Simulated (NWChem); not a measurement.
Correlation energy of trifluoromethane (CHF3)

```
C
F 1 1.3275
F 1 1.3275 2 108.66
F 1 1.3275 2 108.66 3 -118.05
H 1 1.1032 2 110.28 3 120.97
```
Charge 0, spin multiplicity 1.

All runs are NWChem calculations. The geometry was optimised at PBE0/def2-SVP, a minimum by its harmonic frequencies.

Basis set: 6-31G*. Each correlation energy counts from its own Hartree-Fock reference.

The correlated methods keep 4 core orbitals frozen. The Pople sets run with spherical d functions. Coupled-cluster values serve here as a point of comparison, not as the truth.

One of these methods gave a correlation energy of -630.3 mHa. Which?
A. CR-CCSD[T]
B. CR-CCSD(T)
C. CCSD
D. MP2

D, MP2. The others give -651.5 (CR-CCSD(T)), -640.9 (CCSD), -653.0 (CR-CCSD[T]).
